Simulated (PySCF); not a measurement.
# FCI/ccECP-cc-pVTZ (core potential) run of MgH (SMILES [MgH])

What is the energy change on altering one bond length of MgH at FCI/ccECP-cc-pVTZ (core potential)? Input form: a Python script.

The results are computed with PySCF 2.14.0.

6 further runs of the same task are left out: 6 set aside as unsound or not needed.

### 1 The system as given

MgH: 2 atoms, total charge 0, spin state doublet. SMILES: `[MgH]`. The shape is that of a PBE0-D4/def2-TZVP optimisation.

Bond lengths: Mg1–H2 1.743 Å.

### 2 A single-point energy at FCI/ccECP-cc-pVTZ (core potential)

The input, calc.py:

```python
# [MgH]
from pyscf import gto, scf, mcscf

molecule = gto.Mole()
molecule.atom = 'Mg -0.742670 0.243830 -0.385720; H 0.742670 -0.243830 0.385720'
molecule.verbose = 3
molecule.ecp = 'ccecp'
molecule.basis = 'ccecp-cc-pvtz'
molecule.max_memory = 1860
molecule.charge = 0
molecule.spin = 1
molecule.build()

hf = scf.ROHF(molecule)
hf.conv_tol = 1e-10
hf.kernel()
if not hf.converged:
    hf = hf.newton().run(hf.mo_coeff, hf.mo_occ)

cas = mcscf.CASCI(hf, hf.mo_coeff.shape[-1] - 0, (molecule.nelec[0] - 0, molecule.nelec[1] - 0))  # full CI above the frozen core
cas.fix_spin_(ss=0.75)
cas.kernel()
energy = cas.e_tot
print('Final energy', energy)
```

Launch:

```
$ OMP_NUM_THREADS=1 python calc.py
```

What it wrote:

```text
converged SCF energy = -1.32943535708355
CASCI E = -1.37206053525629  E(CI) = -1.97915162088320  S^2 = 0.7500000
Final energy -1.3720605352562898
```

It took 93 s on 1 thread of Arm Neoverse V1, shared host; peak memory 0.18 GiB.

### 3 The distorted shape, same level

The input, calc.py:

```python
from pyscf import gto, mcscf

mol = gto.Mole()
mol.atom = '''
Mg  -3.416284   1.121619  -1.774313
H    0.742670  -0.243830   0.385720
'''
mol.ecp = {'Mg': 'ccecp', 'H': 'ccecp'}
mol.basis = 'ccecp-cc-pvtz'
mol.spin = 1
mol.max_memory = 1860
mol.charge = 0
mol.verbose = 3
mol.build()

mf = mol.ROHF()
mf.conv_tol = 1e-10
mf.kernel()
if not mf.converged:
    mf = mf.newton().run(mf.mo_coeff, mf.mo_occ)

cas = mcscf.CASCI(mf, mf.mo_coeff.shape[-1] - 0, (mol.nelec[0] - 0, mol.nelec[1] - 0))  # full CI above the frozen core
cas.fix_spin_(ss=0.75)
cas.kernel()
e_tot = cas.e_tot
print('E(%s) = %.9f' % ('FCI', e_tot))
```

Launch:

```
$ OMP_NUM_THREADS=1 python calc.py
```

What it wrote:

```text
converged SCF energy = -1.2883004597536
CASCI E = -1.32244658867444  E(CI) = -1.53926472577047  S^2 = 0.7500000
E(FCI) = -1.322446589
```

Run time: 85 s. Hardware: 1 thread of Arm Neoverse V1, shared host; peak memory 0.18 GiB.

### 4 Summary of results

Level: FCI/ccECP-cc-pVTZ (core potential).

| quantity | value |
| --- | --- |
| first shape: total energy | -1.37206 Eh |
| first shape: dipole moment (Hartree–Fock density) | 1.52 D |
| first shape: correlation energy | -42.6 mEh |
| distorted shape: total energy | -1.32245 Eh |
| distorted shape: dipole moment (Hartree–Fock density) | 0.01 D |
| distorted shape: correlation energy | -34.1 mEh |
| energy change with the Mg1–H2 bond stretched from 1.743 to 4.881 Å | 1.350 eV |

What this shows: With the Mg1–H2 bond stretched from 1.743 to 4.881 Å the energy rises by 1.35 eV (31 kcal/mol). The first shape isn't relaxed at this level, so the change isn't measured from a minimum.
